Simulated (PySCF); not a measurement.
Work out the structure from these simulated measurements.

Elements present: C, H and P. Monoisotopic mass: 72.0129 u.

| Item | Value |
| --- | --- |
| UV, first state | lowest singlet excitation: 4.89 eV (254 nm, f = 0.003) [TDDFT PBE0/def2-SVPD] |
| NMR, other nuclei | isotropic shieldings of nuclei other than C and H, by class: 546 (1 P) ppm [GIAO PBE0/pcSseg-1] |
| XPS | P2p3/2 136.4, C1s 290.1, C1s 290.6 (×2), P1s 2150.1 eV [ΔSCF SCAN, pcX-2 on the ionised atom, pcseg-1 elsewhere, spin-free X2C, 2p3/2 from a spin–orbit splitting computed afterwards within the 2p shell] |
| UV, strongest line | among the 8 lowest singlet transitions: S7 at 7.32 eV (169 nm, f = 0.192) [TDDFT PBE0/def2-SVPD] |
| Dipole | 1.45 D [PBE0/def2-SVPD] |
| Rotational structure | rotational constants A, B, C: 12.287, 5.096, 4.711 GHz [GFN2-xTB] |
| Polarisability | 58.2 au [PBE0/def2-SVPD] |
| 1H NMR | chemical shifts (computed TMS as zero) by class: 8.66 (2 H), 0.78 (3 H) ppm [GIAO PBE0/pcSseg-1] |
| 13C NMR | chemical shifts (computed TMS as zero) by class: 140.0 (2 C), 28.9 (1 C) ppm [GIAO PBE0/pcSseg-1] |
| Triplet | lowest triplet excitation (Tamm–Dancoff): 3.82 eV [TDA PBE0/def2-SVPD] |

The electronic properties come from PySCF, for the isolated species, density fitting. Levels stand in brackets. Geometry: GFN2-xTB; no solvent, vibrations or thermal averaging. Each NMR value is the plain mean over a class of atoms that symmetry, rotation or inversion makes alike.

Q: Which formula fits the mass and the elements?

A: C3H5P (calculated 72.0129). No other formula that holds each of these elements comes within 0.0003 u with a fitting electron parity and a possible valence count.

Q: What is the compound? Reason from the data.

A: Numbering: `[CH3:1][P:2]1[CH:3]=[CH:4]1`. 3 carbons fall into 2 classes; from least to most shielded: alkene CH carbon [C3/C4] (140.0 ppm, 2 C), chain sp3 carbon bound to phosphorus [C1] (28.9 ppm). Hydrogen classes from least to most shielded: 2 H on 2 alkene CH carbons, C3/C4 (8.66 ppm), 3 H on an sp3 carbon bound to phosphorus, C1 (0.78 ppm, a mean of values up to 1.2 ppm apart in this geometry). The other shieldings belong to: 546 ppm, phosphine phosphorus [P2]. The core levels belong to: P2p3/2 136.4 eV, phosphine phosphorus [P2]; C1s 290.1 eV, sp3 carbon bound to phosphorus [C1]; C1s 290.6 eV, alkene CH carbon [C3/C4]; P1s 2150.1 eV, phosphine phosphorus [P2]. The hole state at 290.6 eV has ⟨S²⟩ = 0.83 against 0.75, so that value is less sure. S1 is mainly HOMO→LUMO (weight 0.96); the largest Löwdin shares of the orbital it empties are 0.48 on the phosphine phosphorus, 0.17 on the sp3 carbon bound to phosphorus and 0.15 on each of 2 atoms of one kind (alkene CH carbon), of the orbital it fills 0.38 on each of 2 atoms of one kind (alkene CH carbon) and 0.08 on the phosphine phosphorus. The optimised geometry has point group Cs and is an asymmetric top. Structure: `P1(C=C1)C`. Computed isomers that give other values at the same levels: `CC1=CP1` (13C chemical shifts (computed TMS as zero) by class: 133.8 (1 C), 110.5 (1 C), 18.2 (1 C) ppm); `CCC#P` (13C chemical shifts (computed TMS as zero) by class: 191.0 (1 C), 26.9 (1 C), 18.6 (1 C) ppm); `C=CP=C` (13C chemical shifts (computed TMS as zero) by class: 180.1 (1 C), 160.1 (1 C), 139.4 (1 C) ppm). The assignments are read from this structure; whether some other isomer fits the data as well wasn't checked.

Run times: 6 timed runs behind this (inputs of 9 atoms) needed 5.3 to 19 s of wall time each (median 9.8 s), on one thread of various Arm Neoverse processors (where recorded). Of these: TDDFT PBE0/def2-SVPD, 5.5 s; PBE0/pcSseg-1 NMR shielding (4 runs), 5.3 to 19 s each. The times give a sense of scale, and aren't a controlled comparison. Some hosts were shared with other jobs, which can slow a run.
